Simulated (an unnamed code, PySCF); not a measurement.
System: AlH₃ (charge 0, singlet). 
Structure (B3LYP-D3(BJ)/def2-TZVP (unnamed code) minimum search):
```
Al
H 1 1.5801
H 1 1.5801 2 120.00
H 1 1.5801 2 120.00 3 -180.00
```

Wanted: atomisation energy (electronic, to ground-state atoms), in eV. Valence correlation only, unless marked. Open shells are spin-unrestricted. Spin-orbit coupling is left out. Non-relativistic. The coupled-cluster limit lacks core correlation, which all-electron functionals hold. CBS marks a two-point X^-3 extrapolation of the correlation energy; Hartree-Fock from the larger set (for Q and 5 zeta extrapolated as (X+1)exp(-9√X)).

```
level                           program  atomisation energy (eV)
-----------------------  --------------  -----------------------
BLYP-D3(BJ)/def2-TZVPD  unnamed + dftd3                     9.09
TPSS/def2-TZVPD                   PySCF                     9.56
SCS-MP2/aug-cc-pV(D+d)Z         unnamed                     8.78
SCS-MP2/cc-pV(Q+d)Z             unnamed                     9.29
```

Predict the CCSD(T)/CBS(cc-pV(Q+d)Z,cc-pV(5+d)Z) result (unnamed code).

9.27 eV
